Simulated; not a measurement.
## Molecular dynamics of C$_{2}$H$_{6}$N

Input:

```yaml
crystal:
  periodic: [false, false, false]
  atoms:
    - { symbol: C, position_ang: [-0.438246, 0.612385, -0.547509] }
    - { symbol: C, position_ang: [0.723856, -0.192072, -0.03354] }
    - { symbol: "N", position_ang: [-0.015314, -0.559413, 1.201159] }
    - { symbol: H, position_ang: [-0.871307, 0.311351, 0.737743] }
    - { symbol: H, position_ang: [-1.098956, 0.140324, -1.282889] }
    - { symbol: H, position_ang: [-0.333775, 1.700486, -0.62956] }
    - { symbol: H, position_ang: [1.611065, 0.409341, 0.213879] }
    - { symbol: H, position_ang: [1.038116, -1.04369, -0.656233] }
    - { symbol: H, position_ang: [-0.526842, -1.425013, 0.979848] }
magnetization:
  spin_polarized: true
  initial_magnetization: 1
basis:
  gaussian: { orbitals: def2-SVP }
hamiltonian:
  xc: pbe0
  dispersion: d4
md:
  timestep: 0.5
  n_steps: 200
  ensemble: nve
  temperature: 300.0
  initial_velocities: maxwell_boltzmann
  seed: 12239
```

Launched with:

```bash
$ dft run input.yaml --threads 2 --pin off --max-ram 3072MiB --backend cpu --events-out ev --progress --plain --runs-dir out
```

It starts at the highest image of a converged band. Of that band: The profile has 3 maxima (images 1, 3, 5) with wells between them (images 2, 4): this band takes more than one step, which may be the mechanism or a detour left from its start path. Neighbouring images differ by up to 1.5 eV, so the band resolves the path poorly. A vibrational analysis at the climbing image gives one clearly imaginary mode, 2038i cm⁻¹: a first-order saddle point.

Output, in part (step lines, the closing report, with atoms numbered from 0):

```
md step     0: t =     0.00 fs  T =   300.0 K  F+E_penalty+E_count = -3651.45524122 eV  E_kin = 0.271446 eV  conserved = -3651.18379522 eV  (31 SCF iters)
md step     1: t =     0.50 fs  T =   293.8 K  F+E_penalty+E_count = -3651.44952719 eV  E_kin = 0.265873 eV  conserved = -3651.18365422 eV  (33 SCF iters)
md step     2: t =     1.00 fs  T =   278.0 K  F+E_penalty+E_count = -3651.43477607 eV  E_kin = 0.251559 eV  conserved = -3651.18321729 eV  (32 SCF iters)
md step     3: t =     1.50 fs  T =   260.1 K  F+E_penalty+E_count = -3651.41793272 eV  E_kin = 0.235336 eV  conserved = -3651.18259627 eV  (33 SCF iters)
md step     4: t =     2.00 fs  T =   250.6 K  F+E_penalty+E_count = -3651.40876478 eV  E_kin = 0.226775 eV  conserved = -3651.18198940 eV  (32 SCF iters)
md step     5: t =     2.50 fs  T =   260.0 K  F+E_penalty+E_count = -3651.41681718 eV  E_kin = 0.235223 eV  conserved = -3651.18159396 eV  (33 SCF iters)
md step     6: t =     3.00 fs  T =   295.0 K  F+E_penalty+E_count = -3651.44844079 eV  E_kin = 0.266940 eV  conserved = -3651.18150115 eV  (33 SCF iters)
md step     7: t =     3.50 fs  T =   357.8 K  F+E_penalty+E_count = -3651.50542638 eV  E_kin = 0.323750 eV  conserved = -3651.18167589 eV  (32 SCF iters)
[... lines left out ...]
Total energy: -3652.25118473 eV, -134.2177554541 hartree
Atom 0 at    -0.415392     0.642350    -0.900743 Å, force     2.917296    -2.367260     1.437521 eV/Å
Atom 1 at     0.536395    -0.219781     0.020753 Å, force    -1.017401     1.911073    -0.753812 eV/Å
Atom 2 at     0.021332    -0.498206     1.351794 Å, force    -1.342960    -3.178171     0.309903 eV/Å
Atom 3 at     0.769483    -1.123755     1.706459 Å, force    -0.397027     0.631306     0.506011 eV/Å
Atom 4 at     0.197769     1.189477    -1.611422 Å, force    -0.570251     0.416280    -0.511841 eV/Å
Atom 5 at    -1.265036     0.998463    -0.377218 Å, force    -1.166203     0.810114     0.188864 eV/Å
Atom 6 at     1.366188     0.491294     0.257406 Å, force     0.067091    -0.351047    -0.445447 eV/Å
Atom 7 at     0.992235    -1.088411    -0.500208 Å, force    -0.186174     0.089886    -0.222019 eV/Å
Atom 8 at    -0.790178    -1.251677     1.356653 Å, force     1.695629     2.037818    -0.509180 eV/Å
Dipole moment:     0.143151    -0.249800    -0.058199 e Å
```

The steps, from the saved trajectory:

```
time (fs)  T (K)  potential energy less start (eV)  conserved less start (meV/atom)
      0.0    300                             0.000                             0.00
      3.0    295                             0.007                             0.25
      6.0    883                            -0.530                            -0.28
      9.0   1245                            -0.857                            -0.24
     12.0   1076                            -0.701                             0.16
     15.0   1352                            -0.954                            -0.29
     18.0   1102                            -0.721                             0.53
     21.0   1098                            -0.722                            -0.07
     24.0    952                            -0.590                             0.01
     27.0    839                            -0.482                             0.57
     30.0   1066                            -0.694                            -0.11
     33.0   1028                            -0.658                             0.03
     36.0    942                            -0.578                             0.36
     39.0   1138                            -0.760                            -0.26
     42.0    906                            -0.548                             0.07
     45.0    798                            -0.452                            -0.17
     48.0    693                            -0.359                            -0.38
     51.0    418                            -0.105                             0.23
     54.0   1023                            -0.658                            -0.50
     57.0   1410                            -1.009                            -0.46
     60.0   1376                            -0.974                             0.03
     63.0   1455                            -1.050                            -0.50
     66.0   1063                            -0.691                            -0.13
     69.0    948                            -0.586                            -0.03
     72.0    968                            -0.608                            -0.40
     75.0    643                            -0.312                            -0.10
     78.0    573                            -0.247                            -0.04
     81.0    821                            -0.475                            -0.34
     84.0    818                            -0.470                            -0.16
     87.0    861                            -0.509                            -0.18
     90.0    980                            -0.616                            -0.12
     93.0   1364                            -0.965                            -0.23
     96.0   1485                            -1.076                            -0.36
     99.0   1150                            -0.769                             0.01
```

The run went to its last step. The conserved energy stayed within 0.74 meV per atom of its start (net change -0.24 meV per atom), so the integration is sound. The kinetic energy rose, since the run started high on the potential surface and went downhill. A run of 0.1 ps of so small a system gives no equilibrium averages.

Between its relaxed ends the band would form N3–H4 and break C1–H4. These pairs go: N3–H4 1.31 → 1.04 Å, C1–H4 1.39 → 3.36 Å. In the last frame they stand as after the step (other bonds may differ from the relaxed reactants and products). It ends as one piece, C2H6N. Pairs count as bonded within 1.25 times the sum of covalent radii (0.12 Å more for H–H).

Last frame:

```xyz
9
Properties=species:S:1:pos:R:3
C -0.415 0.642 -0.901
C 0.536 -0.220 0.021
N 0.021 -0.498 1.352
H 0.769 -1.124 1.706
H 0.198 1.190 -1.611
H -1.265 0.999 -0.377
H 1.366 0.491 0.257
H 0.992 -1.088 -0.500
H -0.790 -1.252 1.357
```

Time of the run: 4.5 min on 2 threads of Intel(R) Xeon(R) Platinum 8559C (Emerald Rapids), on a shared host, peak memory 0.17 GiB.
